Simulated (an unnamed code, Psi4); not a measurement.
Reaction (SMILES): [c]1cccs1 → c1[c]ccs1

Wanted: isomerisation energy (electronic), in kcal/mol. Terms: non-relativistic; open shells spin-unrestricted; spin-orbit terms left out; six Cartesian d functions in 6-31G* and its kin unless marked 5d; no dispersion term unless named. Ab initio and DFT rows: single points at B3LYP-D3(BJ) geometries (unnamed code).

```csv
species,coefficient,"E at wB97X-D/6-31G* (Psi4), Eh","E at PBE0/def2-TZVPD (unnamed code), Eh"
[c]1cccs1,-1,-552.23015,-552.06098
[c]1ccsc1,+1,-552.23400,-552.06530
```

 1 Eh = 627.5095 kcal/mol.

Question: Work the quantity out at each level.

Answer: 
- wB97X-D/6-31G*: the sum of coefficient times E is -0.00385 Eh, or -2.42 kcal/mol. Result: -2.4 kcal/mol.
- PBE0/def2-TZVPD: the sum of coefficient times E is -0.00432 Eh, or -2.71 kcal/mol. Result: -2.7 kcal/mol.
